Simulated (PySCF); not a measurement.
All of these have the formula C5H11N. Method used: TDDFT CAM-B3LYP/def2-SVPD, vertical, gas phase, core orbitals frozen in the response (PySCF 2.14.0, density-fitted response routines). Geometries: PBE0-D3(BJ)/def2-SVP; one conformer of each isolated species. Triplets are in the Tamm–Dancoff approximation.

A. `CC(=NCC)C`
B. `CN1CC1(C)C`
C. `C(/N=C/C)(C)C`
D. `NC1CCCC1`

Lowest singlet levels (six at most, fewer where fewer were computed) with oscillator strengths:

1. 193 nm (f 0.008); 173 nm (f 0.003); 169 nm (f 0.007); 166 nm (f 0.054); 158 nm (f 0.009); 153 nm (f 0.012)
2. 236 nm (f 0.001); 169 nm (f 0.056); 159 nm (f 0.259); 156 nm (f 0.201); 154 nm (f 0.232); 152 nm (f 0.009)
3. 195 nm (f 0.028); 173 nm (f 0.007); 169 nm (f 0.002); 157 nm (f 0.003); 146 nm (f 0.004); 146 nm (f 0.005); T1 6.07 eV
4. 241 nm (f 0.001); 183 nm (f 0.028); 166 nm (f 0.317); 166 nm (f 0.014); 162 nm (f 0.063); 156 nm (f 0.031)

**Question.** Match each spectrum to its molecule.

**Answer.** 1 = B, 2 = C, 3 = D, 4 = A.
- A: S1 at 5.14 eV, HOMO→LUMO+1 (98%); Löwdin shares by element: HOMO nitrogen 58%, carbon 27% or more; LUMO carbon 41% or more, hydrogen 8% or more (atoms not listed hold the other 50%); HOMO -8.30 and LUMO 1.25 eV; point group Cs.
- B: S1 at 6.42 eV, HOMO→LUMO (91%); Löwdin shares by element: HOMO nitrogen 51%, carbon 30% or more (atoms not listed hold the other 19%); LUMO carbon 46% or more (atoms not listed hold the other 54%); HOMO -7.82 and LUMO 1.33 eV.
- C: S1 at 5.24 eV, HOMO→LUMO (97%); Löwdin shares by element: HOMO nitrogen 58%, carbon 23% or more, hydrogen 5% or more; LUMO carbon 42% or more, nitrogen 34%, hydrogen 7% or more (atoms not listed hold the other 16%); HOMO -8.61 and LUMO 1.20 eV; point group Cs.
- D: S1 at 6.36 eV, HOMO→LUMO (57%), HOMO→LUMO+1 (36%); Löwdin shares by element: HOMO nitrogen 57%, carbon 21% or more, hydrogen 6% or more (atoms not listed hold the other 16%); LUMO carbon 29% or more, hydrogen 8% or more (atoms not listed hold the other 63%); HOMO -8.22 and LUMO 1.39 eV.
A and C have S1 within 0.11 eV of each other; their strongest listed levels stand at 7.46 eV (f 0.317) and 7.82 eV (f 0.259).
B and D have S1 within 0.06 eV of each other; their strongest listed levels stand at 7.45 eV (f 0.054) and 6.36 eV (f 0.028).

Cost: 4 timed runs behind this (TDDFT CAM-B3LYP/def2-SVPD; inputs of 17 atoms) needed 50 to 89 s of wall time each, on one thread (processor not recorded).
